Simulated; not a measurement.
Input file:

```yaml
crystal:
  periodic: [false, false, false]
  atoms:
    - {symbol: Si, position_ang: [0.000000, -0.085474, 0.014294]}
    - {symbol: H, position_ang: [0.000000, 1.399830, -1.502611]}
    - {symbol: H, position_ang: [0.000000, 0.981830, 1.104306]}
basis:
  gaussian: {orbitals: def2-SVPD}
correlation: {method: sc_nevpt2, electrons: outside_noble_gas, active_space: {window: {electrons: 2, orbitals: 2}, states: [{multiplicity: 1, weights: [1, 1]}], root: 2}}
scf: {lower_state_search: off}
```

```sh
$ dft run in.yaml --threads 1 --pin off --events-out ev --progress --plain --max-ram 2393MiB
```

Question: What does the program do with this input?

Answer: Refused. The input was made wrong on purpose (root beyond the states), so the run isn't a sound calculation of what was asked.
```
Error: the active space averages no state 2, counted from zero
```

Time and hardware: the calculation behind this (3 atoms in its input) lasted 0.03 s of wall time on one thread of Arm Neoverse V1. The host was shared, and the program was a development build.
